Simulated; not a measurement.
# C2H6S2 (1,2-ethanedithiol): r2SCAN0/cc-pVDZ

Aim: the vertical singlet–triplet gap of C2H6S2 (1,2-ethanedithiol) at r2SCAN0/cc-pVDZ, from 2 runs. 

The results are computed with an electronic-structure code.

50 further runs of the same task are left out: 50 set aside as unsound or not needed. Runs told in other sessions of the task aren't counted.

**1. The molecule**

C2H6S2 has 10 atoms, charge 0, and is taken as a singlet. As SMILES, `SCCS`. The shape is that of a PBE0-D4/def2-TZVP optimisation. This is a higher conformer, about 10 kJ/mol above the lowest found by a separate search.

Bond lengths: S1–C2 1.819 Å, C2–C3 1.514 Å, C3–S4 1.810 Å, S1–H5 1.342 Å, C2–H6 1.092 Å, C2–H7 1.093 Å, C3–H8 1.092 Å, C3–H9 1.092 Å, S4–H10 1.343 Å. Some angles: S1–C2–C3 110.7°, C2–C3–S4 114.4°, S1–C2–H6 108.8°, S1–C2–H7 109.6°, C3–C2–H6 109.2°, C3–C2–H7 110.3°, C2–S1–H5 95.6°, C2–C3–H8 110.2°, C2–C3–H9 110.1°, S4–C3–H8 104.5°.

**2. The energy at r2SCAN0/cc-pVDZ**

Contents of in.yaml:

```yaml
basis:
  gaussian: {orbitals: cc-pVDZ}
crystal:
  periodic: [false, false, false]
  atoms:
    - {symbol: S, position_ang: [-1.358380, 0.439560, -1.287320]}
    - {symbol: C, position_ang: [-0.269010, 0.629000, 0.156960]}
    - {symbol: C, position_ang: [0.304070, -0.708350, 0.574850]}
    - {symbol: S, position_ang: [1.193920, -1.583080, -0.735920]}
    - {symbol: H, position_ang: [-2.158550, 1.474230, -0.985360]}
    - {symbol: H, position_ang: [-0.849690, 1.044060, 0.983190]}
    - {symbol: H, position_ang: [0.536230, 1.328480, -0.079790]}
    - {symbol: H, position_ang: [-0.500020, -1.390110, 0.860310]}
    - {symbol: H, position_ang: [0.958460, -0.582070, 1.440130]}
    - {symbol: H, position_ang: [2.142980, -0.651680, -0.927040]}
hamiltonian: {xc: {name: r2SCAN0}}
accuracy: high
output: {orbitals: {seedname: orbitals}}
```

The run is started by

```console
dft run in.yaml --threads 1 --pin off --max-ram 3480MiB --events-out events.jsonl --progress --plain --runs-dir runs
```

Output:

```text
Warning: RAYON_NUM_THREADS=1 ignored (pool sized by the plan → 1); use --threads N
Functional definition: r2SCAN0
  name "r2SCAN0"
  parameter a = 0.25
  parameter k0 = 0.174
  parameter k1 = 0.065
  parameter a1 = 4.9479
  exchange = (1 - a)*r2scan_x(k0 = k0, k1 = k1, a1 = a1) + a*exact_x
  correlation = r2scan_c
2294 factors; integrals over basis functions are off by at most 4.0e-9 eV
mean field evaluation 1: about -23836.2720 eV, gradient 3.5e1 eV
mean field evaluation 2: about -23834.9128 eV, gradient 4.1e1 eV
mean field evaluation 4: about -23839.2620 eV, gradient 6.2e-1 eV
mean field evaluation 8: about -23839.5174 eV, gradient 1.3e-1 eV
mean field evaluation 16: about -23839.5174 eV, gradient 2.2e-5 eV
mean field -23839.51744519 eV, -876.0861071053 hartree, gradient 6.8e-8 eV, S^2 0.000000; 0 other end points of the search recorded, 0 dependent functions left out
reference -23839.51744573 eV, -876.0861071255 hartree; 25, 25 occupied and 69, 69 virtual orbitals, 2294 factors
Total energy: -23839.51744573 eV, -876.0861071255 hartree
```

Wall time 20 s (1 thread of Arm Neoverse V1, shared host); peak memory 0.41 GiB.

**3. The triplet**

Contents of job.yaml:

```yaml
crystal:
  periodic: [false, false, false]
  atoms:
    - symbol: S
      position_ang: [-1.358380, 0.439560, -1.287320]
    - symbol: C
      position_ang: [-0.269010, 0.629000, 0.156960]
    - symbol: C
      position_ang: [0.304070, -0.708350, 0.574850]
    - symbol: S
      position_ang: [1.193920, -1.583080, -0.735920]
    - symbol: H
      position_ang: [-2.158550, 1.474230, -0.985360]
    - symbol: H
      position_ang: [-0.849690, 1.044060, 0.983190]
    - symbol: H
      position_ang: [0.536230, 1.328480, -0.079790]
    - symbol: H
      position_ang: [-0.500020, -1.390110, 0.860310]
    - symbol: H
      position_ang: [0.958460, -0.582070, 1.440130]
    - symbol: H
      position_ang: [2.142980, -0.651680, -0.927040]
basis:
  gaussian:
    orbitals: cc-pVDZ
magnetization:
  spin_polarized: true
  initial_magnetization: 2
hamiltonian:
  xc: {name: r2SCAN0}
accuracy: high
output: {orbitals: {seedname: orbitals}}
```

The run is started by

```console
dft run job.yaml --threads 1 --pin off --max-ram 3480MiB --events-out events.jsonl --progress --plain --runs-dir runs
```

Output (excerpt; [...] marks lines left out):

```text
Warning: RAYON_NUM_THREADS=1 ignored (pool sized by the plan → 1); use --threads N
[... 8 set-up lines as earlier in the session ...]
2294 factors; integrals over basis functions are off by at most 4.0e-9 eV
mean field evaluation 1: about -23829.0861 eV, gradient 2.9e1 eV
mean field evaluation 2: about -23821.7888 eV, gradient 4.6e1 eV
mean field evaluation 4: about -23832.1626 eV, gradient 1.3e1 eV
mean field evaluation 8: about -23833.6713 eV, gradient 1.3e0 eV
mean field evaluation 16: about -23834.1896 eV, gradient 4.3e-6 eV
mean field -23834.18957592 eV, -875.8903115211 hartree, gradient 4.3e-8 eV, S^2 2.008069; 2 other end points of the search recorded, 0 dependent functions left out
reference -23834.18957736 eV, -875.8903115740 hartree; 26, 24 occupied and 68, 70 virtual orbitals, 2294 factors
Total energy: -23834.18957736 eV, -875.8903115740 hartree
```

Run time: 47 s. Hardware: 1 thread of Arm Neoverse V1, shared host; peak memory 0.67 GiB.

**4. Results**

At r2SCAN0/cc-pVDZ:

| quantity | value |
| --- | --- |
| singlet: total energy | -876.08611 Eh |
| singlet: HOMO energy | -6.78 eV |
| singlet: LUMO energy | 0.78 eV |
| singlet: HOMO–LUMO gap | 7.57 eV |
| triplet: total energy | -875.89031 Eh |
| triplet: HOMO energy (highest over α and β) | -1.84 eV |
| triplet: ⟨S²⟩ | 2.008 |
| vertical energy of the triplet above the singlet | 5.328 eV |

**Reading.** At this shape the triplet lies 5.33 eV (514 kJ/mol) above the singlet.
